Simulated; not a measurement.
Relaxed structures of C$_{4}$H$_{3}$ (charge -1), closed shell (PBE0-D4/def2-TZVPD; forces vanish, vibrations not checked; lower isomers may exist, and structures with a doubtful reference or unclear bonds are left out; Å). Basis: def2-TZVPPD; cores frozen in the correlated methods.

Task: Rank them by CCSD(T) energy, lowest first, and give each one's height above the lowest. Links in brackets join atoms within 1.22 times the sum of their covalent radii (1.1 for two metals). (An estimate is asked for; the value comes from the calculation.)
A.
C₄H₃ ([CH3][C]1[C][C]1), total charge -1
```
7
angstrom
C -0.8779 0.9411 0.2346
C 0.1688 -0.0977 0.3071
C 1.0450 -0.7893 1.0997
C 0.9295 -1.0254 -0.3496
H -1.2635 1.0885 -0.7843
H -0.4891 1.9007 0.5978
H -1.7205 0.6794 0.8868
```
B.
C₄H₃ ([CH2][C]1[C][CH]1), total charge -1
```
7
angstrom
C -0.7651 0.9830 0.0173
C 0.1018 -0.0347 0.1963
C 1.0205 -0.7752 1.0849
C 0.8208 -1.1453 -0.2060
H -1.2632 1.1560 -0.9349
H -0.9937 1.6687 0.8310
H 1.0789 -1.8526 -0.9886
```
C.
C₄H₃ ([CH][C][CH][CH]), total charge -1
```
7
angstrom
C -0.9005 1.1317 -0.0001
C -0.1233 0.2122 0.1556
C 0.7937 -0.8500 0.4026
C 1.2187 -1.7139 -0.5588
H -1.5849 1.9248 -0.1768
H 1.1080 -0.8769 1.4621
H 1.9218 -2.4247 -0.0692
```

Result: The calculation gives: B (0.000 eV), C (0.096 eV), A (0.579 eV). Heights count from the lowest.

No T1 diagnostic of these runs exceeds 0.018.

For scale, one of the runs: CCSD(T)/def2-TZVPPD, 199 basis functions, launched by `dft run in.yaml --threads 2 --pin off --events-out ev --progress --plain --max-ram 4352MiB`. Time: 64 s of wall clock on 2 CPU threads of an Arm Neoverse V1; the host was shared. Peak host memory: 2.5 GiB.
